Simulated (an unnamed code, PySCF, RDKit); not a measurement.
Pair of molecules: CH4O (SMILES CO) (first 6 atoms) with CH5N (SMILES CN); geometry from B3LYP-D3(BJ)/def2-TZVP, rigid monomers moved along the line of their centres of mass till H6···N8 is 3.39 Å.
(charge 0, multiplicity 1):
```xyz
13

C      0.73666     0.27661     0.26200
O      0.50166    -0.91356     0.98112
H     -0.19379     0.76658    -0.05503
H      1.30309     0.02065    -0.63455
H      1.32656     1.00479     0.83584
H      0.00762    -0.68724     1.79613
C      0.23939     0.15849     5.76935
N     -0.97304    -0.11963     4.99111
H      0.74577     1.02406     5.34182
H      0.91773    -0.69013     5.68404
H      0.05806     0.35485     6.83191
H     -1.61446     0.66382     5.02343
H     -1.46601    -0.92301     5.36308
```

```csv
level,interaction energy (meV),cost
UFF,-16.3,-
BP86/6-31G* (no counterpoise),-101.8,-
r2SCAN/def2-TZVPPD,-81.4,×1
r2SCAN-D4/def2-TZVPPD,-89.2,×1
B3LYP/def2-TZVPPD,-73.4,×1
B3LYP-D3(BJ)/def2-TZVPPD,-88.9,×1
PBE0/def2-TZVPPD,-81.8,×1
PBE0-D3(BJ)/def2-TZVPPD,-94.0,×1
M06-2X/6-31G* (no counterpoise),-111.0,-
wB97X-V/def2-TZVPPD,-90.1,×2
MP2/6-31G*,-92.7,-
MP2/6-31G* (no counterpoise),-117.7,-
MP2/aug-cc-pVDZ,-88.7,-
CCSD(T)/aug-cc-pVDZ,-88.2,×9
```

The rows run from -117.7 (MP2/6-31G* (no counterpoise)) to -16.3 meV (UFF). The dispersion term adds -7.8 in r2SCAN-D4, -15.5 in B3LYP-D3(BJ), -12.2 in PBE0-D3(BJ). The 4 functionals in def2-TZVPPD without D3 or D4 span 16.7, from wB97X-V to B3LYP.

Monomers are frozen at their geometry in the pair; levels with a basis set take the counterpoise correction. Rows marked so take none. RDKit's UFF carries no charges.

Frozen-core correlation. Rows in 6-31G* carry no dispersion term and start afresh at each structure (6-31G* with six Cartesian d functions). MP2/6-31G* freezes PySCF's default core.

Run with the unnamed code with Gaussian orbitals; PySCF for 6-31G* rows, the dispersion terms; RDKit for the force fields. Each number belongs to the level named beside it.

Costs are rough ratios of core time to PBE/def2-TZVPPD (about 17 s over the structures, on one shared machine); a dash marks a level with no comparable run of its own.
